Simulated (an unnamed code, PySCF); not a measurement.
This unnamed-code input computes a CCSD(T)/cc-pVDZ energy:

Unnamed-code input:
```yaml
crystal:
  periodic: [false, false, false]
  atoms:
    - {symbol: N, position_ang: [-0.00000000, -0.00000000, -0.63622826]}
    - {symbol: N, position_ang: [0.00000000, 0.00000000, 0.63622826]}
basis:
  gaussian:
    orbitals: cc-pVDZ
magnetization: {spin_polarized: true, initial_magnetization: 2}
correlation: {method: ccsd_t, electrons: outside_noble_gas}
```

Task: Write the same calculation for PySCF and say what it gives.

Result: 
```python
from pyscf import gto, scf, mp, cc as ccmod

mol = gto.M(
    atom='''
    N    -0.00000000   -0.00000000   -0.63622826
    N     0.00000000    0.00000000    0.63622826
    ''',
    basis='cc-pvdz',
    charge=0,
    spin=2,
    symmetry='D2h',
    verbose=4,
)

mf = scf.UHF(mol)
mf.conv_tol = 1e-10
mf.max_cycle = 100
mf.kernel()
mp2 = mp.MP2(mf, frozen=2).run()
cc = ccmod.CCSD(mf, frozen=2)
cc.max_cycle = 100
cc.kernel()
et = cc.ccsd_t()
print(f'E(CCSD(T)) = {cc.e_tot + et:.9f}')
```
It gives -109.00986 Eh, and the unnamed code -109.04453 Eh, a difference of 34.67 mEh. The two runs ended on different triplet states of N2. From its default guess PySCF converges on the higher σg→πg* state (³Πg, UHF energy -108.67857 Eh), while the unnamed code uses the lower πu→πg* determinant (UHF energy -108.75563 Eh). Both determinants keep D2h symmetry and are saddle points of the UHF energy. To run the same state in PySCF, fix the occupation of each irrep with `mf.irrep_nelec`.
